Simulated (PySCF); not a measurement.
Two probes of the same atoms: core binding energy and nuclear shielding

C₅H₈O.
Z-matrix (Å and degrees, PBE0-D3(BJ)/def2-SVP geometry), rows numbered from 1:
```
C 
C   1  1.4908
C   2  1.3500  1  129.28
C   3  1.4972  2  122.88  1  -180.00
C   3  1.4763  2  122.03  1    -0.11
O   5  1.2090  3  123.12  2  -179.53
H   1  1.0965  2  114.31  3     1.45
H   1  1.1030  2  110.07  3  -120.27
H   1  1.1027  2  110.06  3   123.19
H   2  1.0982  1  114.42  3   179.97
H   4  1.1013  3  110.62  2   120.19
H   4  1.0985  3  111.60  2    -1.25
H   4  1.1011  3  110.57  2  -122.77
H   5  1.1165  3  116.65  2     0.57
```

Binding energies: delta-SCF UKS SCAN, pcX-2 on the ionised atom, pcseg-1 elsewhere, spin-free X2C (PySCF). Shieldings: GIAO PBE/pcSseg-2, non-relativistic, same geometry.

| atom | isotropic shielding (ppm) |
| --- | --- |
| C1 | 164.1 |
| C2 | 23.0 |
| C3 | 29.5 |
| C4 | 157.7 |
| C5 | -14.6 |

Question: What are the C 1s binding energies of these atoms?

Answer: 
| atom | environment | C 1s (eV) | isotropic shielding (ppm) |
| --- | --- | --- | --- |
| C3 | fully substituted alkene carbon | 290.70 | 29.5 |
| C4 | allylic carbon | 290.77 | 157.7 |
| C2 | alkene CH carbon | 290.81 | 23.0 |
| C1 | allylic carbon | 291.24 | 164.1 |
| C5 | aldehyde carbon | 292.87 | -14.6 |

Question: Among the listed atoms, is the one with the highest binding energy also the least shielded?

Answer: Yes: C5 has both (292.87 eV, -14.6 ppm).

By binding energy: C3 < C4 ≈ C2 < C1 < C5. By shielding: C5 < C2 < C3 < C4 < C1.

The structure is a single PBE0-D3(BJ)/def2-SVP conformer in the gas phase; no vibrational or solvent corrections.

Cost: of two timed runs behind this (inputs of 14 atoms), the shorter took 48 s of wall time and the longer 62 s, on one thread (processor not recorded). For example: PBE/pcSseg-2 NMR shielding, 62 s.
